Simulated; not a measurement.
Input:
A basis named .json is the Basis Set Exchange file of that set.

Input:
```yaml
crystal:
  periodic: [false, false, false]
  atoms:
    - {symbol: Al, position_ang: [0.00000000, 0.00000000, 0.00000000]}
basis:
  gaussian:
    orbitals: aug-cc-pVTZ
    fitting: {mean_field: def2-universal-jkfit, correlation: aug-cc-pVTZ-RIFIT.json}
total_charge: 1
magnetization: {spin_polarized: false}
correlation: {method: mp2, electrons: outside_noble_gas}
scf: {lower_state_search: full}
```

Question: What final total energy does it print?

Answer: -241.70127 Eh (RI-MP2/aug-cc-pVTZ). The basis has 50 functions.
